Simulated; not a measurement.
Basis-set extrapolation for C₃H₇FN₂ (`C=NC(C)(N)F`) (PBE0-D4/def2-TZVP geometry, frozen core). Multiplicity 1, RHF reference.

|  | def2-TZVPP | def2-QZVPP |
| --- | --- | --- |
| HF | -326.133776 | -326.148522 |
| MP2 correlation | -1.163219 | -1.248899 |
| CCSD(T) correlation | -1.246770 | not run |

Energies in hartree. Use E(X) = E(∞) + A·exp(−7.88·√X) for Hartree–Fock and E(X) = E(∞) + B·X^(−2.97) for correlation, with X = 3 and 4, and add CCSD(T) minus MP2 of the smaller set to the MP2 limit.

**Question.** What is the CCSD(T) energy at the basis-set limit?

**Answer.** HF limit: -326.148522 + (-0.014746) × 0.13774 = -326.15055. MP2 limit: -1.248899 + (-0.085680) × 0.74074 = -1.31237. Higher-order term: -1.246770 − (-1.163219) = -0.08355. Total: -327.54647 hartree, 435.6 kJ/mol below CCSD(T)/def2-TZVPP.

Wall times of runs on this molecule (13 atoms): PBE0-D4/def2-TZVPP single point, 3.8 s; CCSD(T)/def2-TZVPP single point, 7.3 min. They ran on 4 threads of Arm Neoverse V1. The hosts were shared, and the program was a development build.
